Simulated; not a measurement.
1T (CdI2-type) PdTe2, treated with r²SCAN-D4 (plane waves, PAW).

Run with plane-wave cutoff 500 eV, 12×12×8 k mesh (along the axes of the cell as run), Fermi–Dirac smearing 0.05 eV, scalar-relativistic PAW data made under PBE.

Computed at the level's own relaxed cell.

Predict the equilibrium volume per atom, lattice constant a and c axis length.


- equilibrium volume per atom = 24.56 Å³/atom
- lattice constant a = 4.056 Å
- c axis length = 5.170 Å

The run finds no gap.

Spin–orbit coupling is not included.
